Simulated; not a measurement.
Input file for the program: U-SVWN5/def2-TZVPP on C2H2 (SMILES C#C), 2S+1 = 1, a spin state set in the input, which need not be the lowest.

Input:
```yaml
crystal:
  periodic: [false, false, false]
  atoms:
    - {symbol: C, position_ang: [-0.00000000, -0.00000000, -0.59839536]}
    - {symbol: C, position_ang: [0.00000000, 0.00000000, 0.59839536]}
    - {symbol: H, position_ang: [-0.00000000, -0.00000000, -1.66106504]}
    - {symbol: H, position_ang: [0.00000000, 0.00000000, 1.66106504]}
basis:
  gaussian:
    orbitals: def2-TZVPP
hamiltonian:
  xc: {name: SVWN5}
magnetization: {spin_polarized: true, initial_magnetization: 0}
```

The head of its log:

```
Functional definition: SVWN5
[...]
integrals: 0.01 GiB planned
478 factors; their error is unknown
mean field: 0.20 GiB planned
mean field evaluation 1: about -2078.4396 eV, gradient 3.7e1 eV
mean field evaluation 2: about -2072.4432 eV, gradient 4.9e1 eV
```

Question: Predict the final total energy.

Answer: -76.6238 hartree.
